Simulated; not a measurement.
LiH, closed-shell singlet (the spin of the measured ground state), most abundant isotopes (1.0078 and 7.0160 u). Constants from fifth-degree fits in 1/R to seven points on the lowest solution found; no spin–orbit coupling, no relativity up to Kr; ω_e x_e and α_e move by some per cent with the fit.

Cores are frozen in the correlated methods. CBS: X⁻³ extrapolation of the correlation energy, Hartree–Fock from the larger set.

The values were computed with an electronic-structure code (Gaussian orbitals). Each number belongs to the level named beside it.

| level | r_e (Å) | ω_e (cm⁻¹) | ω_e x_e (cm⁻¹) | α_e (cm⁻¹) |
|---|---|---|---|---|
| PBE/def2-TZVPP | 1.6065 | 1377.3 | 22.3 | 0.212 |
| CCSD(T)/CBS(aug-cc-pVQZ, aug-cc-pV5Z) | 1.6076 | 1391.4 | 23.0 | 0.213 |

Problem. Predict ω_e, ω_e x_e, B_e and the fall in zero-point energy on putting deuterium (2.014102 u) for H, at CCSD(T)/CBS(aug-cc-pVQZ, aug-cc-pV5Z).

Solution. 
The curve stays; ρ = √(μ_H/μ_D) = √(0.88124/1.56487) = 0.75043. ω_e scales with ρ: 1044 cm⁻¹; ω_e x_e and B_e with ρ²: 12.9 and 4.168 cm⁻¹. The zero-point energy falls by 171 cm⁻¹, by which D₀ of the deuteride is larger.

The program is a first-principles code.
